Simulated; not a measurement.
We consider HgI2 (Cmc2₁, No. 36), described by PBE-D3(BJ) (plane waves, PAW).

Numerical settings: plane-wave cutoff 500 eV, scalar-relativistic PAW data made under PBE.

Computed at the level's own relaxed cell.

Task: Predict the volume per atom.

Result: 
volume per atom: 38.67 Å³/atom

Note: the volume lies 5 % below that of the published cell.

Spin–orbit coupling is not included; it can shift volumes and moduli of such heavy elements.

The result took around 8 core-minutes (rough).
